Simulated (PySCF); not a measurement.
**S2 (sulfur dimer): UB3LYP/cc-pVTZ**

What is the vertical ionisation energy of S2 (sulfur dimer) at UB3LYP/cc-pVTZ? The job is set up through a Python script.

The results are computed with PySCF 2.14.0.

10 further runs of the same task are left out: 1 that didn't finish, 9 set aside as unsound or not needed. Runs told in other sessions of the task aren't counted.

### Step 1. Starting point

S2 has 2 atoms, charge 0, and is taken as a triplet. SMILES: `S=S`. Geometry: the measured bond length.

Bond lengths: S1–S2 1.889 Å.

### Step 2. The energy at UB3LYP/cc-pVTZ

The input, job.py:

```python
from pyscf import gto, dft

molecule = gto.M(
    atom=[
    ('S', (0.000000, 0.000000, 0.000000)),
    ('S', (0.000000, 0.000000, 1.889200)),
],
    max_memory=1860,
    basis='cc-pvtz',
    spin=2,
    charge=0,
    verbose=3,
)

mf = dft.UKS(molecule, xc='b3lyp')
mf.grids.level = 5
mf.conv_tol = 1e-10
mf.kernel()
if not mf.converged:
    mf = mf.newton().run(mf.mo_coeff, mf.mo_occ)

e_final = mf.e_tot
print('Final energy', e_final)
```

Command:

```sh
$ OMP_NUM_THREADS=1 python job.py
```

The program printed:

```text
WARN: HOMO -0.211585984192737 >= LUMO -0.211585984192746

converged SCF energy = -796.437851552542  <S^2> = 2.0083381  2S+1 = 3.0055536
Final energy -796.437851552542
```

It took 7.5 s on 1 thread of Arm Neoverse V1, shared host; peak memory 0.32 GiB.

### Step 3. The doublet cation

The input, calc.py:

```python
from pyscf import gto, dft

mol = gto.Mole()
mol.atom = '''
S      0.000000     0.000000     0.000000
S      0.000000     0.000000     3.570071
'''
mol.max_memory = 1860
mol.unit = 'bohr'
mol.verbose = 3
mol.basis = 'cc-pvtz'
mol.charge = 1
mol.spin = 1
mol.build()

myscf = dft.UKS(mol)
myscf.xc = 'b3lyp'
myscf.conv_tol = 1e-10
myscf.grids.level = 5
myscf.kernel()
if not myscf.converged:
    myscf = myscf.newton().run(myscf.mo_coeff, myscf.mo_occ)

energy = myscf.e_tot
print('E = %.10f Eh' % energy)
```

Command:

```sh
$ OMP_NUM_THREADS=1 python calc.py
```

The program printed:

```text
converged SCF energy = -796.084571481452  <S^2> = 0.75457801  2S+1 = 2.0045728
E = -796.0845714815 Eh
```

It took 7.5 s on 1 thread of Arm Neoverse V1, shared host; peak memory 0.32 GiB.

### Step 4. Summary of results

Level: UB3LYP/cc-pVTZ.

| quantity | value |
| --- | --- |
| triplet S2: total energy | -796.43785 Eh |
| triplet S2: dipole moment | 0.00 D |
| triplet S2: HOMO energy (highest over α and β) | -6.76 eV |
| triplet S2: LUMO energy (lowest over α and β) | -3.80 eV |
| triplet S2: ⟨S²⟩ | 2.008 |
| doublet cation: total energy | -796.08457 Eh |
| doublet cation: HOMO energy (highest over α and β) | -14.33 eV |
| doublet cation: LUMO energy (lowest over α and β) | -12.48 eV |
| doublet cation: ⟨S²⟩ | 0.755 |
| vertical ionisation energy (to the doublet cation) | 9.613 eV |

**Reading.** The vertical ionisation energy comes to 9.61 eV (928 kJ/mol).
